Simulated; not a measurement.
# How far each method lies from UCCSDT(Q) for HP–Ge–P⁺, quintet

Geometry: that of the HP–Ge–P, quartet, kept fixed.

```xyz
4

P     0.0000   -0.7446    1.7590
Ge    0.0000    0.5883    0.0241
P     0.0000   -0.6440   -1.9052
H     0.0000    0.2736    2.7541
```

Basis cc-pVDZ. Correlated methods freeze the noble-gas cores and the filled d shells of p-block atoms, which leaves 14 electrons in 44 orbitals. R marks a restricted (for open shells ROHF) determinant, U an unrestricted one. Active spaces: valence = (10e, 11o, short of the full valence) chosen from the atoms' valence shells. No spin–orbit coupling is included, and no scalar relativity.

Full CI isn't at hand for all of this; UCCSDT(Q) serves as the reference, and is uncertain by about the last step of the cluster series. The frozen core follows each run's orbitals, which can shift R against U totals by a few meV for light atoms and by up to 0.1 eV past Ca.

The UHF ⟨S²⟩ is 6.039 and the T1 diagnostic (RCCSD) is 0.0302. The largest doubles amplitude (RCCSD) is 0.053. The T1 diagnostic (UCCSD) is 0.0268.

```json
{"level": "UMP2", "E − E(UHF) (eV)": "-6.0377"}
{"level": "UCCSD", "E − E(UHF) (eV)": "-7.3705"}
{"level": "UCCSD(T)", "E − E(UHF) (eV)": "-7.6536"}
```

(1) Estimate how far UCCSDT(Q) in cc-pVDZ lies from UCCSD(T). The table doesn't fix it; the size of (T) and the diagnostics are the guide.

(1) UCCSDT(Q) in cc-pVDZ lies 7.8 kJ/mol below UCCSD(T), which is 28 % of the (T) step (-27.3 kJ/mol). T1 is raised, and the rest is a large part of (T). The miss exceeds 1 kcal/mol.

The other levels:

```json
{"level": "UCCSDT", "E − E(UCCSDT(Q)) (kJ/mol)": "2.2", "wall time": "–"}
```

Run but not shown, since their state, orbitals or frozen core can't be matched to the reference's or they repeat it: RHF, RMP2, CISD, RCCSD, RCCSD(T), BCCD(T), RCCSDT, RCCSDT(Q), CASSCF (valence space), NEVPT2 (valence space), MRCISD (valence space), MRCISD+Q (valence space).

Natural occupations of CASSCF (valence space) about the gap: 1.974 1.963 1.952 1.007 1.000 0.995 0.989 0.037 0.035 0.027; effectively unpaired electrons, Σ n²(2−n)², 4.03.

Run times: 116 timed runs behind this (inputs of 4 atoms) took 3.3 s to 9.2 min of wall time each (median 37 s), on one thread of Arm Neoverse N1. Of these: BCCD(T)/cc-pVDZ (7 runs), 16 s to 2.4 min each; CCSD(T)/cc-pVDZ (14 runs), 20 s to 3.4 min each; CCSDT(Q)/cc-pVDZ (14 runs), 2.1 to 9.2 min each. Launch command: `dft run in.yaml --threads 1 --pin off --events-out ev --progress --plain --max-ram 2393MiB`. Each time covers all that its run computed. The hosts were shared with other jobs. The program was a development build.
